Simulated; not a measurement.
The same path of C2H3O (6 atoms, charge 0, multiplicity 2) was run twice with different band settings. Lost on the way: C2–H5. Made: C1–H5.

Theory: UKS BHLYP-D4/STO-3G.

Relaxed end points:

```xyz
6
Properties=species:S:1:pos:R:3
C -0.820 -0.367 -0.268
C 0.349 0.362 0.278
O 0.157 -1.096 0.429
H -1.071 -0.580 -1.316
H 1.188 0.660 -0.360
H 0.239 0.958 1.190
```

```xyz
6
Properties=species:S:1:pos:R:3
C -0.173 -0.047 -0.558
C 0.549 -0.246 0.720
O -0.848 -0.392 0.711
H -0.155 -0.833 -1.321
H -0.387 0.956 -0.946
H 1.056 0.498 1.349
```

Common settings: movable images 5; climbing image yes; optimiser quadratic models (default); start path through a guess of the saddle point; force threshold 0.03 eV/Å; iteration limit 60; end points relaxed.

| run | spring |
| --- | --- |
| 1 | 5.0 eV/Å² |
| 2 | 50.0 eV/Å² |

What does each run give, and how far can it be trusted?

Run 1: converged after 34 iterations, highest image 4.143 eV above the first end. The profile has 2 maxima (images 1, 4) with wells between them (image 2): this band takes more than one step, which may be the mechanism or a detour left from its start path. Neighbouring images differ by up to 2.5 eV, so the band resolves the path poorly. A vibrational analysis at the climbing image gives one clearly imaginary mode, 1129i cm⁻¹: a first-order saddle point.
Run 2: converged after 36 iterations, highest image 4.143 eV above the first end. The profile has 2 maxima (images 1, 4) with wells between them (image 2): this band takes more than one step, which may be the mechanism or a detour left from its start path. Neighbouring images differ by up to 2.5 eV, so the band resolves the path poorly. Another band between the same ends (5 images) ends at a top of the same energy, where a vibrational analysis finds 1 clearly imaginary mode.
Limits of this set-up: minimal basis.

Wall-clock times: BHLYP-D4/STO-3G relaxation (2 runs, 6 atoms), 5.5 to 6.4 s each; BHLYP-D4/STO-3G vibrational analysis, 19 s; BHLYP-D4/STO-3G path search (2 runs, 6 atoms), 2.2 to 2.4 min each. They ran on one thread of Arm Neoverse V2. Launch command: `dft run input.yaml --threads 1 --pin off --max-ram 2048MiB --backend cpu --events-out ev --progress --plain --runs-dir out`. This isn't a like-for-like benchmark. The hosts were shared, so the times are rough. The program was a development build.
